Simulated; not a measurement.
Rock-salt MgSe

All values below come from r²SCAN (plane waves, PAW).

Numerical settings: plane-wave cutoff 600 eV, 12×12×12 k mesh, finite displacements, force constants from a 4×4×4 q mesh, scalar-relativistic PAW data made under PBE.

Cell: relaxed at this level.

TO(Γ) frequency: 183 cm⁻¹
LO(Γ) frequency: 315 cm⁻¹
zero-point energy: 0.031 eV/atom

The result took about 70 core-minutes (a rough figure).
